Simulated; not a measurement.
Input file:

```yaml
crystal:
  periodic: [false, false, false]
  atoms:
    - {symbol: Mn, position_ang: [0.000000, 0.000000, 0.425518]}
    - {symbol: N, position_ang: [0.000000, 0.000000, -1.386591]}
    - {symbol: H, position_ang: [0.000000, 0.832505, -1.962195]}
    - {symbol: H, position_ang: [0.000000, -0.832506, -1.962195]}
basis:
  gaussian: {orbitals: def2-SVP}
total_charge: 1
magnetization: {spin_polarized: false, initial_magnetization: 7}
correlation: {method: ccsd_t, electrons: valence}
accuracy: high
```

```sh
$ dft run in.yaml --threads 1 --pin off --events-out ev --progress --plain --max-ram 2393MiB
```

Output:

```
1236 factors; integrals over basis functions are off by at most 4.3e-9 eV
mean field evaluation 1: about -32786.5501 eV, gradient 2.6e1 eV
mean field evaluation 2: about -32786.7258 eV, gradient 2.6e1 eV
mean field evaluation 4: about -32789.2606 eV, gradient 2.3e0 eV
mean field evaluation 8: about -32789.2946 eV, gradient 2.7e-1 eV
mean field evaluation 16: about -32789.2954 eV, gradient 2.4e-8 eV
mean field evaluation 32: about -32785.7461 eV, gradient 1.6e-1 eV
mean field evaluation 64: about -32785.3544 eV, gradient 8.0e-2 eV
mean field -32789.29543366 eV, -1204.9843818043 hartree, gradient 2.6e-8 eV, S^2 15.750000; 0 other end points of the search recorded, 0 dependent functions left out
6 core orbitals not correlated: weight in the atoms' cores, before any rotation towards them, 1.000 or more for the frozen orbitals, at most 0.000 for the correlated occupied ones
reference -32789.29543366 eV, -1204.9843818043 hartree; 14, 7 occupied and 35, 42 virtual orbitals, 1236 factors
second order -9.34387562 eV of doubles, -0.08326646 eV of singles
cycle   1  -9.96485334 eV  change   -5.4e-1 eV  update   5.2e-2
cycle   2  -10.15330773 eV  change   -1.9e-1 eV  update   1.6e-2
cycle   3  -10.18329066 eV  change   -3.0e-2 eV  update   7.4e-3
cycle   4  -10.18085234 eV  change    2.4e-3 eV  update   2.6e-3
cycle   5  -10.18114410 eV  change   -2.9e-4 eV  update   8.5e-4
cycle   6  -10.18152226 eV  change   -3.8e-4 eV  update   2.7e-4
cycle   7  -10.18158187 eV  change   -6.0e-5 eV  update   9.1e-5
cycle   8  -10.18158214 eV  change   -2.7e-7 eV  update   2.9e-5
cycle   9  -10.18158564 eV  change   -3.5e-6 eV  update   9.4e-6
cycle  10  -10.18158792 eV  change   -2.3e-6 eV  update   3.0e-6
cycle  11  -10.18158792 eV  change   -3.9e-9 eV  update   1.2e-6
cycle  12  -10.18158757 eV  change    3.5e-7 eV  update   4.1e-7
cycle  13  -10.18158737 eV  change    2.1e-7 eV  update   1.7e-7
cycle  14  -10.18158731 eV  change    6.0e-8 eV  update   6.5e-8
cycle  15  -10.18158731 eV  change   -8.3e-9 eV  update   3.2e-8
cycle  16  -10.18158731 eV  change    1.5e-9 eV  update   1.7e-8
cycle  17  -10.18158722 eV  change    9.7e-8 eV  update   5.4e-8
cycle  18  -10.18158719 eV  change    2.2e-8 eV  update   1.6e-8
cycle  19  -10.18158719 eV  change    6.2e-9 eV  update   5.8e-9
cycle  20  -10.18158718 eV  change    2.8e-9 eV  update   2.5e-9
cycle  21  -10.18158718 eV  change   5.8e-10 eV  update  7.5e-10
perturbative correction -0.17636722 eV, -0.0064813758 hartree
Total energy: -32799.65338806 eV, -1205.3650296077 hartree
```

Ran on 1 thread of AMD EPYC 7B13, shared host: 7.5 s wall, 0.31 GiB peak host memory.
